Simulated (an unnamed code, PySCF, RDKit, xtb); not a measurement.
# [AlBNH6]−: from the formula to a structure, part 2 of 2

Task: start from the formula [AlBNH6]− (charge -1), draw up candidate structures, narrow them down in stages, and characterise the one that lies lowest at 298.15 K.

xtb, the unnamed code and PySCF; isolated molecules. Earlier steps stand in the parts before.

**11. c238 at CCSD(T)/def2-SVPD**

The input, input.yaml:

```yaml
crystal:
  periodic: [false, false, false]
  atoms:
    - {symbol: Al, position_ang: [1.303723, 0.032011, 0.481513]}
    - {symbol: B, position_ang: [-0.155041, 1.189294, -0.785507]}
    - {symbol: "N", position_ang: [0.301283, 1.564783, 0.628121]}
    - {symbol: H, position_ang: [0.838590, -1.338182, 1.218114]}
    - {symbol: H, position_ang: [-0.463454, 1.554650, 1.297420]}
    - {symbol: H, position_ang: [0.252951, 1.900192, -1.714113]}
    - {symbol: H, position_ang: [-1.326634, 0.826494, -0.942051]}
    - {symbol: H, position_ang: [0.529910, 0.012075, -1.112232]}
    - {symbol: H, position_ang: [2.900203, 0.116644, 0.229515]}
basis:
  gaussian:
    orbitals: def2-SVPD
total_charge: -1
correlation:
  method: ccsd_t
  frozen_orbitals: {Al: 5, "N": 1, H: 0, B: 1}
```

The run is started by

```console
$ dft run input.yaml --threads 2 --pin off --max-ram 4350MiB --events-out events.jsonl --progress --plain --runs-dir runs
```

The program printed (excerpt; [...] marks lines left out):

```text
Warning: RAYON_NUM_THREADS=2 ignored (pool sized by the plan → 2); use --threads N
Functional definition: HF
  name "HF"
[...]
1079 factors; integrals over basis functions are off by at most 1.1e-3 eV
[...]
mean field -8828.56115528 eV, -324.4436382430 hartree, gradient 9.4e-7 eV, S^2 0.000000; 0 other end points of the search recorded, 0 dependent functions left out
7 core orbitals not correlated: weight in the atoms' cores, before any rotation towards them, 1.000 or more for the frozen orbitals, at most 0.000 for the correlated occupied ones
reference -8828.56115528 eV, -324.4436382430 hartree; 9, 9 occupied and 96, 96 virtual orbitals, 1079 factors
second order -10.56603908 eV of doubles, -0.00000000 eV of singles
cycle   1  -11.27922139 eV  change   -7.1e-1 eV  update   8.9e-2
[...]
cycle  10  -11.72736178 eV  change    4.2e-6 eV  update   1.6e-5
perturbative correction -0.38206693 eV, -0.0140407009 hartree
Total energy: -8840.67058400 eV, -324.8886515403 hartree
```

Run time: 5.1 s. Hardware: 2 threads of Arm Neoverse V2, shared host.

**12. The ranking**

Energies in kcal/mol from c019a; G adds the thermal terms to the CCSD(T)/def2-SVPD + MP2/def2-TZVPPD - MP2/def2-SVPD energy.

```csv
label,SMILES,spin,"r2SCAN-D4/def2-SVPD, relaxed",HF/def2-SVPD,MP2/def2-SVPD,CCSD(T)/def2-SVPD + MP2/def2-TZVPPD - MP2/def2-SVPD,G,share at equilibrium,T1
c019a,B[NH][AlH3-],singlet,0.0,0.0,0.0,0.0,0.0,100.0 %,0.014
c238,[H]1[BH2]2[NH][AlH2]12 ‡,singlet,15.3,27.1,18.6,17.7,18.9,< 0.1 %,0.014
c948,N[BH][AlH3-],singlet,32.4,35.2,36.3,34.6,35.6,< 0.1 %,0.014
```

‡ marks the bonded skeleton alone, with all bonds drawn single: no Lewis structure was assigned that passes a check against the bond lengths.

Lowest found: c019a, `B[NH][AlH3-]`, a singlet of point group Cs. Bond lengths: Al1–N3 1.922 Å, B2–N3 1.385 Å, B2–H4 1.228 Å, B2–H5 1.219 Å, N3–H6 1.019 Å, Al1–H7 1.642 Å, Al1–H8 1.642 Å, Al1–H9 1.630 Å. Some angles: Al1–N3–B2 132.6°, Al1–N3–H6 113.7°, B2–N3–H6 113.7°, N3–Al1–H7 107.6°, N3–Al1–H8 107.6°, N3–Al1–H9 108.6°, N3–B2–H4 121.3°, N3–B2–H5 120.5°, H7–Al1–H8 109.0°, H7–Al1–H9 112.0°.

```xyz
9

Al   -1.3256    1.5481   -1.3415
B    -2.0093   -0.8214    0.4292
N    -1.5384   -0.2679   -0.7503
H    -2.0557   -2.0383    0.5892
H    -2.3905   -0.1058    1.3401
H    -1.2475   -0.9596   -1.4401
H    -2.2109    1.7300   -2.7124
H     0.2617    1.7719   -1.6971
H    -1.8301    2.5431   -0.1535
```

**13. Density, orbitals and dipole (PBE0/def2-TZVPD)**

The input, input.yaml:

```yaml
crystal:
  periodic: [false, false, false]
  atoms:
    - {symbol: Al, position_ang: [-1.325626, 1.548055, -1.341501]}
    - {symbol: B, position_ang: [-2.009326, -0.821443, 0.429218]}
    - {symbol: "N", position_ang: [-1.538407, -0.267860, -0.750269]}
    - {symbol: H, position_ang: [-2.055732, -2.038301, 0.589237]}
    - {symbol: H, position_ang: [-2.390510, -0.105755, 1.340062]}
    - {symbol: H, position_ang: [-1.247485, -0.959611, -1.440112]}
    - {symbol: H, position_ang: [-2.210850, 1.729994, -2.712439]}
    - {symbol: H, position_ang: [0.261701, 1.771932, -1.697075]}
    - {symbol: H, position_ang: [-1.830132, 2.543137, -0.153522]}
basis:
  gaussian:
    orbitals: def2-TZVPD
total_charge: -1
hamiltonian:
  xc: {name: PBE0}
output: {forces: true, orbitals: {seedname: orbitals}}
```

The run is started by

```console
$ dft run input.yaml --threads 2 --pin off --max-ram 4350MiB --events-out events.jsonl --progress --plain --runs-dir runs
```

The program printed (excerpt; [...] marks lines left out):

```text
Warning: RAYON_NUM_THREADS=2 ignored (pool sized by the plan → 2); use --threads N
Functional definition: PBE0
  name "PBE0"
[...]
944 factors; their error is unknown
[...]
mean field -8858.50512326 eV, -325.5440587693 hartree, gradient 1.1e-5 eV, S^2 0.000000; 0 other end points of the search recorded, 0 dependent functions left out
[...]
reference -8858.50517007 eV, -325.5440604895 hartree; 16, 16 occupied and 155, 155 virtual orbitals, 944 factors
Total energy: -8858.50517007 eV, -325.5440604895 hartree
Atom 0 at    -1.325626     1.548055    -1.341501 Å, force    -0.025907    -0.217391     0.072210 eV/Å
Atom 1 at    -2.009326    -0.821443     0.429218 Å, force     0.032071     0.064836    -0.081627 eV/Å
Atom 2 at    -1.538407    -0.267860    -0.750269 Å, force    -0.004746    -0.104830     0.015808 eV/Å
Atom 3 at    -2.055732    -2.038301     0.589237 Å, force     0.007167     0.196925    -0.025104 eV/Å
Atom 4 at    -2.390510    -0.105755     1.340062 Å, force     0.065470    -0.127268    -0.156209 eV/Å
Atom 5 at    -1.247485    -0.959611    -1.440112 Å, force    -0.073984     0.183397     0.175319 eV/Å
Atom 6 at    -2.210850     1.729994    -2.712439 Å, force     0.002087     0.002075     0.002760 eV/Å
Atom 7 at     0.261701     1.771932    -1.697075 Å, force    -0.003586     0.001955     0.000392 eV/Å
Atom 8 at    -1.830132     2.543137    -0.153522 Å, force     0.001428     0.000302    -0.003550 eV/Å
Dipole moment:    -0.006224    -0.612662     0.038097 e Å
```

Wall time 2.9 s (2 threads of Arm Neoverse V2, shared host).

**14. Frequencies after a tight-binding relaxation (GFN2-xTB)**

The input, start.xyz:

```xyz
9
c019a
Al    -1.325626     1.548055    -1.341501
B     -2.009326    -0.821443     0.429218
N     -1.538407    -0.267860    -0.750269
H     -2.055732    -2.038301     0.589237
H     -2.390510    -0.105755     1.340062
H     -1.247485    -0.959611    -1.440112
H     -2.210850     1.729994    -2.712439
H      0.261701     1.771932    -1.697075
H     -1.830132     2.543137    -0.153522
```

The run is started by

```console
$ xtb start.xyz --gfn 2 --ohess tight --chrg -1
```

The program printed (excerpt; [...] marks lines left out):

```text
* xtb version 6.7.1
[...]
          :  # basis functions                  24          :
[...]
          :  # electrons                        18          :
[...]
          :  Hamiltonian                  GFN2-xTB          :
[...]
          :  net charge                         -1          :
          :  unpaired electrons                  0          :
[...]
   *** convergence criteria satisfied after 14 iterations ***
[...]
   *** GEOMETRY OPTIMIZATION CONVERGED AFTER 13 ITERATIONS ***
[...]
   *** convergence criteria satisfied after 3 iterations ***
[...]
         ::                     SUMMARY                     ::
         :::::::::::::::::::::::::::::::::::::::::::::::::::::
         :: total energy              -8.577816305834 Eh    ::
         :: gradient norm              0.000279771220 Eh/a0 ::
         :: HOMO-LUMO gap              4.928880146383 eV    ::
         ::.................................................::
         :: SCC energy                -8.658514111742 Eh    ::
         :: -> isotropic ES            0.167903705320 Eh    ::
         :: -> anisotropic ES          0.014805917313 Eh    ::
         :: -> anisotropic XC          0.002153427975 Eh    ::
         :: -> dispersion             -0.006763569550 Eh    ::
         :: repulsion energy           0.080697805908 Eh    ::
         :: add. restraining           0.000000000000 Eh    ::
         :: total charge              -1.000000000000 e     ::
         :::::::::::::::::::::::::::::::::::::::::::::::::::::
[...]
         9        2.0000           -0.2014430              -5.4815 (HOMO)
        10                         -0.0203103              -0.5527 (LUMO)
[...]
molecular dipole:
                 x           y           z       tot (Debye)
 q only:        2.822      -2.157       1.734
   full:        2.851      -2.381       1.673      10.355
molecular quadrupole (traceless):
[...]
          | TOTAL ENERGY               -8.577816305834 Eh   |
          | TOTAL ENTHALPY             -8.518398185617 Eh   |
          | TOTAL FREE ENERGY          -8.553674241677 Eh   |
          | GRADIENT NORM               0.000279757936 Eh/α |
[...]
```

**15. Electronic excitations (TD-PBE0/def2-SVPD)**

An in-house driver calls PySCF's response routines at TD-PBE0/def2-SVPD; it has no typed input.

The program printed:

```text
coarse grid: 7496 points
cycle   1  E = -325.2672230105  dE = -2.707e-01  |g| = 4.533e-01  |ddm| = 3.441e+00
cycle   2  E = -325.2059622288  dE =  6.126e-02  |g| = 7.105e-01  |ddm| = 1.282e+00
cycle   3  E = -325.3292209637  dE = -1.233e-01  |g| = 8.480e-02  |ddm| = 7.167e-01
cycle   4  E = -325.3311342408  dE = -1.913e-03  |g| = 2.302e-02  |ddm| = 1.279e-01
cycle   5  E = -325.3312949979  dE = -1.608e-04  |g| = 3.269e-03  |ddm| = 3.724e-02
cycle   6  E = -325.3312991686  dE = -4.171e-06  |g| = 8.998e-04  |ddm| = 8.254e-03
final grid: 66328 points
cycle   7  E = -325.3740775942  dE = -9.771e-06  |g| = 4.877e-03  |ddm| = 4.651e-02
cycle   8  E = -325.3740697864  dE =  7.808e-06  |g| = 7.683e-03  |ddm| = 1.199e-02
cycle   9  E = -325.3740832593  dE = -1.347e-05  |g| = 7.378e-04  |ddm| = 6.915e-03
cycle  10  E = -325.3740834237  dE = -1.644e-07  |g| = 7.308e-05  |ddm| = 1.031e-03
cycle  11  E = -325.3740834252  dE = -1.469e-09  |g| = 1.216e-05  |ddm| = 1.258e-04
cycle  12  E = -325.3740834253  dE = -4.286e-11  |g| = 3.258e-06  |ddm| = 3.693e-05
converged SCF energy = -325.3740834253

Static polarisability (au): isotropic 71.326, principal 62.488 68.013 83.478

Singlet excitations
state   eV       nm        f      main configurations
  1   5.4445    227.7   0.01550   H->L 0.97
  2   5.8023    213.7   0.04934   H-1->L 0.96
  3   5.8728    211.1   0.03213   H->L+2 0.91
  4   5.9447    208.6   0.10056   H->L+1 0.97
  5   6.0817    203.9   0.00087   H-1->L+1 0.96
  6   6.1938    200.2   0.01537   H-1->L+2 0.89
  7   6.3759    194.5   0.00105   H-2->L+1 0.91
  8   6.5011    190.7   0.00221   H->L+3 0.82

Triplet excitations (Tamm-Dancoff, eV): 4.9084 5.3199 5.6619
```

The roots found:

```csv
excited state,energy (eV),strength
1,5.444,0.0155
2,5.802,0.0493
3,5.873,0.0321
4,5.945,0.1006
5,6.082,0.0009
6,6.194,0.0154
7,6.376,0.0010
8,6.501,0.0022
```

**16. NMR shieldings (GIAO PBE0/pcSseg-1)**

An in-house driver calls PySCF's response routines at GIAO PBE0/pcSseg-1; it has no typed input.

The program printed:

```text
coarse grid: 7496 points
cycle   1  E = -325.4099943706  dE = -2.562e-01  |g| = 4.618e-01  |ddm| = 2.403e+00
cycle   2  E = -325.3526854119  dE =  5.731e-02  |g| = 7.111e-01  |ddm| = 1.095e+00
cycle   3  E = -325.4712666086  dE = -1.186e-01  |g| = 9.109e-02  |ddm| = 6.047e-01
cycle   4  E = -325.4734082050  dE = -2.142e-03  |g| = 2.147e-02  |ddm| = 8.952e-02
cycle   5  E = -325.4735415645  dE = -1.334e-04  |g| = 3.388e-03  |ddm| = 2.486e-02
cycle   6  E = -325.4735456351  dE = -4.071e-06  |g| = 8.490e-04  |ddm| = 5.483e-03
final grid: 66328 points
cycle   7  E = -325.4877981898  dE = -9.937e-06  |g| = 4.879e-03  |ddm| = 1.117e-02
cycle   8  E = -325.4877912131  dE =  6.977e-06  |g| = 7.550e-03  |ddm| = 8.717e-03
cycle   9  E = -325.4878036078  dE = -1.239e-05  |g| = 7.847e-04  |ddm| = 5.240e-03
cycle  10  E = -325.4878037838  dE = -1.760e-07  |g| = 9.018e-05  |ddm| = 7.066e-04
cycle  11  E = -325.4878037857  dE = -1.936e-09  |g| = 1.209e-05  |ddm| = 8.490e-05
cycle  12  E = -325.4878037858  dE = -2.694e-11  |g| = 2.956e-06  |ddm| = 1.419e-05
converged SCF energy = -325.4878037858

GIAO shielding tensors (ppm)
atom      isotropic    diamagn.    paramagn.     s11        s22        s33       span
  0 Al     452.679     793.612    -340.933    425.997    447.816    484.224     58.227
  1 B       64.164     194.135    -129.972     16.117     62.460    113.914     97.798
  2 N       90.016     318.737    -228.721    -70.945     97.385    243.608    314.554
  3 H       26.491      30.184      -3.693     24.590     26.436     28.447      3.856
  4 H       26.510      30.702      -4.192     24.823     26.419     28.288      3.465
  5 H       26.823      31.758      -4.935     24.460     26.735     29.274      4.814
  6 H       27.294      28.505      -1.211     24.757     26.150     30.976      6.219
  7 H       27.294      29.468      -2.175     24.756     26.148     30.977      6.221
  8 H       27.314      29.355      -2.041     25.071     26.461     30.410      5.339
```

Isotropic shieldings, averaged over atoms that the bond graph makes equivalent (absolute, not shifts):

```csv
atoms,shielding (ppm)
Al1,452.7
B2,64.2
N3,90.0
"H4, H5",26.50
H6,26.82
"H7, H8, H9",27.30
```

**17. One electron fewer at the same geometry (PBE0/def2-TZVPD)**

Changes to input.yaml since step 13:

```diff
@@ -5,3 +5,3 @@
     - {symbol: B, position_ang: [-2.009326, -0.821443, 0.429218]}
-    - {symbol: "N", position_ang: [-1.538407, -0.267860, -0.750269]}
+    - {symbol: N, position_ang: [-1.538407, -0.267860, -0.750269]}
     - {symbol: H, position_ang: [-2.055732, -2.038301, 0.589237]}
@@ -13,7 +13,4 @@
 basis:
-  gaussian:
-    orbitals: def2-TZVPD
-total_charge: -1
-hamiltonian:
-  xc: {name: PBE0}
-output: {forces: true, orbitals: {seedname: orbitals}}
+  gaussian: {orbitals: def2-TZVPD}
+magnetization: {spin_polarized: true, initial_magnetization: 1}
+hamiltonian: {xc: {name: PBE0}}
```

The run is started by

```console
$ dft run input.yaml --threads 2 --pin off --max-ram 4350MiB --events-out events.jsonl --progress --plain --runs-dir runs
```

The program printed:

```text
Warning: RAYON_NUM_THREADS=2 ignored (pool sized by the plan → 2); use --threads N
[... 2 set-up lines as earlier in the session ...]
  parameter a = 0.25
  parameter kappa = 0.804
  parameter beta = 0.06672455060314922
  exchange = (1 - a)*pbe_x(kappa = kappa, mu = beta*pi^2/3) + a*exact_x
  correlation = pbe_c(beta = beta)
944 factors; their error is unknown
mean field evaluation 1: about -8846.4180 eV, gradient 4.2e1 eV
mean field evaluation 2: about -8822.4453 eV, gradient 7.4e1 eV
mean field evaluation 4: about -8853.9489 eV, gradient 4.9e0 eV
mean field evaluation 8: about -8854.0940 eV, gradient 2.6e-1 eV
mean field evaluation 16: about -8854.1032 eV, gradient 5.7e-4 eV
mean field evaluation 32: about -8854.0782 eV, gradient 1.0e0 eV
mean field -8854.10317060 eV, -325.3822899929 hartree, gradient 6.1e-6 eV, S^2 0.764284; 5 other end points of the search recorded, 0 dependent functions left out
reference -8854.10321170 eV, -325.3822915034 hartree; 16, 15 occupied and 155, 156 virtual orbitals, 944 factors
Total energy: -8854.10321170 eV, -325.3822915034 hartree
```

Wall time 11 s (2 threads of Arm Neoverse V2, shared host).

Difference from the parent: 4.40 eV.

**18. The triplet at the same geometry (PBE0/def2-TZVPD)**

Changes to input.yaml since step 17:

```diff
@@ -5,3 +5,3 @@
     - {symbol: B, position_ang: [-2.009326, -0.821443, 0.429218]}
-    - {symbol: N, position_ang: [-1.538407, -0.267860, -0.750269]}
+    - {symbol: "N", position_ang: [-1.538407, -0.267860, -0.750269]}
     - {symbol: H, position_ang: [-2.055732, -2.038301, 0.589237]}
@@ -13,4 +13,9 @@
 basis:
-  gaussian: {orbitals: def2-TZVPD}
-magnetization: {spin_polarized: true, initial_magnetization: 1}
-hamiltonian: {xc: {name: PBE0}}
+  gaussian:
+    orbitals: def2-TZVPD
+total_charge: -1
+magnetization:
+  spin_polarized: true
+  initial_magnetization: 2
+hamiltonian:
+  xc: pbe0
```

The run is started by

```console
$ dft run input.yaml --threads 2 --pin off --max-ram 4350MiB --events-out events.jsonl --progress --plain --runs-dir runs
```

The program printed (excerpt; [...] marks lines left out):

```text
Warning: RAYON_NUM_THREADS=2 ignored (pool sized by the plan → 2); use --threads N
[... 7 set-up lines as earlier in the session ...]
944 factors; their error is unknown
mean field evaluation 1: about -8851.2476 eV, gradient 1.9e1 eV
mean field evaluation 2: about -8845.4638 eV, gradient 3.2e1 eV
mean field evaluation 4: about -8853.3828 eV, gradient 3.7e0 eV
mean field evaluation 8: about -8853.5448 eV, gradient 1.3e-1 eV
mean field evaluation 16: about -8853.5529 eV, gradient 2.2e-3 eV
mean field evaluation 32: about -8853.5274 eV, gradient 1.5e0 eV
mean field -8853.55291059 eV, -325.3620683106 hartree, gradient 1.1e-5 eV, S^2 2.010606; 8 other end points of the search recorded, 0 dependent functions left out
reference -8853.55295976 eV, -325.3620701175 hartree; 17, 15 occupied and 154, 156 virtual orbitals, 944 factors
Total energy: -8853.55295976 eV, -325.3620701175 hartree
```

Wall time 23 s (2 threads of Arm Neoverse V2, shared host); peak memory 0.56 GiB.

It lies 4.95 eV above the singlet.

**19. Stability of the closed-shell solution (PBE0/def2-SVP)**

The input, input.py:

```python
from pyscf import gto, dft

molecule = gto.Mole()
molecule.atom = '''
Al  -1.325626   1.548055  -1.341501
B   -2.009326  -0.821443   0.429218
N   -1.538407  -0.267860  -0.750269
H   -2.055732  -2.038301   0.589237
H   -2.390510  -0.105755   1.340062
H   -1.247485  -0.959611  -1.440112
H   -2.210850   1.729994  -2.712439
H    0.261701   1.771932  -1.697075
H   -1.830132   2.543137  -0.153522
'''
molecule.spin = 0
molecule.max_memory = 3100
molecule.charge = -1
molecule.basis = 'def2-svp'
molecule.verbose = 3
molecule.build()

ks = dft.RKS(molecule, xc='pbe0')
ks = ks.density_fit(auxbasis='def2-universal-jkfit')
ks.grids.level = 3
ks.max_cycle = 100
ks.kernel()
if not ks.converged:
    ks = ks.newton().run(ks.mo_coeff, ks.mo_occ)

energy = ks.e_tot
print('E = %.10f Eh' % energy)
mo_i, mo_e, stable_i, stable_e = ks.stability(internal=True, external=True, return_status=True)
print('stable: internal', stable_i, 'external', stable_e)
```

The run is started by

```console
$ OMP_NUM_THREADS=2 python input.py
```

The program printed:

```text
converged SCF energy = -325.363756801919
E = -325.3637568019 Eh
<class 'pyscf.df.df_jk.DFRKS'> wavefunction is stable in the internal stability analysis
<class 'pyscf.df.df_jk.DFRKS'> wavefunction is stable in the real -> complex stability analysis
<class 'pyscf.df.df_jk.DFRKS'> wavefunction is stable in the RHF/RKS -> UHF/UKS stability analysis
stable: internal True external True
```

**20. Results**

What follows sums up all 2 parts.

| quantity | value |
| --- | --- |
| lowest structure found | B[NH][AlH3-], singlet, Cs |
| next finalist | [H]1[BH2]2[NH][AlH2]12 ‡, singlet, 18.9 kcal/mol higher in G |
| share at equilibrium, among the finalists | 100.0 % |
| funnel | 18 starts, 10 minima at GFN2-xTB, 8 screening runs, 3 relaxed, 3 ranked |
| harmonic wavenumbers, lowest and highest (r2SCAN-D4/def2-SVPD) | 50 and 3526 cm⁻¹ |
| rotational constants, same geometry | 1.091, 0.1593, 0.1478 cm⁻¹ |
| HOMO energy (PBE0/def2-TZVPD) | -2.44 eV |
| LUMO energy (PBE0/def2-TZVPD) | 3.51 eV |
| HOMO–LUMO gap (to an unbound level, set by the basis) (PBE0/def2-TZVPD) | 5.94 eV |
| lowest excitation (TD-PBE0/def2-SVPD) | 5.44 eV (f = 0.015) |
| strongest of the states computed, same level | 5.94 eV (f = 0.101) |
| lowest triplet excitation, same level, Tamm-Dancoff | 4.91 eV |
| vertical detachment energy | 4.40 eV |
| vertical triplet less singlet | +4.95 eV |

The lowest structure found is `B[NH][AlH3-]`. The margin of 18.9 kcal/mol over the next finalist is beyond the usual error of the last level; it says nothing of structures that weren't ranked. r2SCAN-D4/def2-SVPD, relaxed, HF/def2-SVPD and MP2/def2-SVPD already put its bonding pattern lowest among the structures in one piece. In an anion, excitations above the detachment energy lie in the continuum and hang on the basis, so they needn't be bound states. Lowest found is not proven lowest: the search is finite, and each finalist counts with one conformer. Patterns outside the rules of the enumeration were met only by chance.

‡ marks the bonded skeleton alone, with all bonds drawn single: no Lewis structure was assigned that passes a check against the bond lengths.
